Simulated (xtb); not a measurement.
xtb input (GFN1-xTB):

```bash
xtb mol.xyz --gfn 1 --opt tight --chrg 0 --uhf 0
```
mol.xyz:
```
9

O      0.00698159    -0.00938093     1.15639185
C      0.01002135     1.09121187     0.35485194
C     -0.00584318    -1.09682594     0.33719784
C     -0.00057460     0.72400222    -0.94957313
C     -0.01096108    -0.70850213    -0.96113124
H      0.01993172     2.04136423     0.85814072
H     -0.00976940    -2.05501900     0.82508919
H     -0.00100663     1.38402074    -1.80017025
H     -0.02086345    -1.35463467    -1.82226699
```

End of the output:

```
  -0.0015   0.0020  -0.2404  total (Debye):    0.611

           -------------------------------------------------
          |                Geometry Summary                 |
           -------------------------------------------------

      molecular mass/u    :       68.0741115
   center of mass at/Å    :        0.0001837      -0.0002469       0.0304323
  moments of inertia/u·Å² :        0.5262451E+02   0.5412912E+02   0.1067536E+03
rotational constants/cm⁻¹ :        0.3203380E+00   0.3114337E+00   0.1579116E+00

 * 9 selected distances

     #   Z          #   Z                                           value/Å
     1   8 O        2   6 C                                       1.3475234
     1   8 O        3   6 C                                       1.3475234
     2   6 C        4   6 C                                       1.3604296
     3   6 C        5   6 C                                       1.3604296
     4   6 C        5   6 C                                       1.4226445 (max)
     2   6 C        6   1 H                                       1.0779467
     3   6 C        7   1 H                                       1.0779467
     4   6 C        8   1 H                                       1.0770501 (min)
     5   6 C        9   1 H                                       1.0770501

 * 3 distinct bonds (by element types)

   Z      Z             #   av. dist./Å        max./Å        min./Å
   1 H    6 C           4     1.0774984     1.0779467     1.0770501
   6 C    6 C           3     1.3811679     1.4226445     1.3604296
   6 C    8 O           2     1.3475234     1.3475234     1.3475234

optimized geometry written to: xtbopt.xyz

           -------------------------------------------------
          | TOTAL ENERGY              -15.286292884516 Eh   |
          | GRADIENT NORM               0.000151506464 Eh/α |
Note: The following floating-point exceptions are signalling: IEEE_DENORMAL
normal termination of xtb
          | HOMO-LUMO GAP               4.866786704889 eV   |
           -------------------------------------------------

------------------------------------------------------------------------
------------------------------------------------------------------------
 total:
 SCF:
 ANC optimizer:
```
